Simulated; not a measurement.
in.yaml

```yaml
crystal:
  periodic: [false, false, false]
  atoms:
    - {symbol: B, position_ang: [0.000000, 0.000000, 0.068140]}
    - {symbol: H, position_ang: [0.000000, 0.717784, -0.986606]}
    - {symbol: H, position_ang: [0.000000, 0.000000, 1.242354]}
    - {symbol: H, position_ang: [0.000000, -0.717784, -0.986606]}
basis:
  gaussian: {orbitals: cc-pVDZ}
total_charge: 1
magnetization: {spin_polarized: false, initial_magnetization: 3}
correlation: {method: ccsdt, electrons: all}
```

```sh
$ dft run in.yaml --threads 1 --pin off --events-out ev --progress --plain --max-ram 2393MiB
```

(1) Roughly how long does this take on 1 thread of Intel Xeon Platinum 8488C, shared host, and how much host memory?

```
518 factors; integrals over basis functions are off by at most 2.0e-7 eV
mean field evaluation 1: about -699.8517 eV, gradient 1.0e1 eV
mean field evaluation 2: about -699.8533 eV, gradient 1.0e1 eV
mean field evaluation 4: about -700.6924 eV, gradient 1.4e0 eV
mean field evaluation 8: about -700.8068 eV, gradient 1.0e-1 eV
mean field evaluation 16: about -700.6909 eV, gradient 1.4e0 eV
mean field evaluation 32: about -698.3468 eV, gradient 7.6e0 eV
mean field -700.80701139 eV, -25.7541826444 hartree, gradient 1.0e-6 eV, S^2 3.750000; 0 other end points of the search recorded, 0 dependent functions left out
reference -700.80701139 eV, -25.7541826444 hartree; 5, 2 occupied and 24, 27 virtual orbitals, 518 factors
second order -1.64285887 eV of doubles, -0.04129045 eV of singles
cycle   1  -2.01979902 eV  change   -3.4e-1 eV  update   5.2e-2
cycle   2  -2.21625567 eV  change   -2.0e-1 eV  update   2.9e-2
cycle   3  -2.24657881 eV  change   -3.0e-2 eV  update   1.9e-2
cycle   4  -2.27820241 eV  change   -3.2e-2 eV  update   1.3e-2
cycle   5  -2.28360809 eV  change   -5.4e-3 eV  update   5.9e-3
cycle   6  -2.28469937 eV  change   -1.1e-3 eV  update   1.6e-3
cycle   7  -2.28577745 eV  change   -1.1e-3 eV  update   5.9e-4
cycle   8  -2.28589556 eV  change   -1.2e-4 eV  update   2.0e-4
cycle   9  -2.28568634 eV  change    2.1e-4 eV  update   7.7e-5
cycle  10  -2.28573789 eV  change   -5.2e-5 eV  update   2.8e-5
cycle  11  -2.28575097 eV  change   -1.3e-5 eV  update   1.0e-5
cycle  12  -2.28574756 eV  change    3.4e-6 eV  update   3.3e-6
cycle  13  -2.28574618 eV  change    1.4e-6 eV  update   1.3e-6
cycle  14  -2.28574585 eV  change    3.4e-7 eV  update   4.1e-7
Total energy: -703.09275723 eV, -25.8381822549 hartree
```

Results:

(1) 1.3 s wall and 0.12 GiB.
